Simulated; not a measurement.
Input file for the program: R-PBE0/def2-TZVPPD on SO2 (SMILES O=S=O) with ghost functions, monomers drawn apart or pushed together. Files ending in .json are basis or fitting sets from the Basis Set Exchange.

Input:
```yaml
crystal:
  periodic: [false, false, false]
  atoms:
    - {symbol: O, position_ang: [-1.25876695, -0.63792108, 3.57471408]}
    - {symbol: S, position_ang: [0.09351763, -0.15516983, 3.69546764]}
    - {symbol: O, position_ang: [0.29328659, 1.26613011, 3.82312894]}
basis:
  gaussian:
    orbitals: def2-TZVPPD.json
    ghost_atoms:
      - {symbol: O, position_ang: [0.50566974, -0.09015434, 0.61049798]}
      - {symbol: H, position_ang: [0.60674307, 0.85034152, 0.42235976]}
      - {symbol: H, position_ang: [-0.36268329, -0.33460216, 0.26937976]}
hamiltonian:
  xc: {name: PBE0}
scf: {lower_state_search: off}
```

**Question.** Predict the final total energy.

**Answer.** -548.4142 hartree.
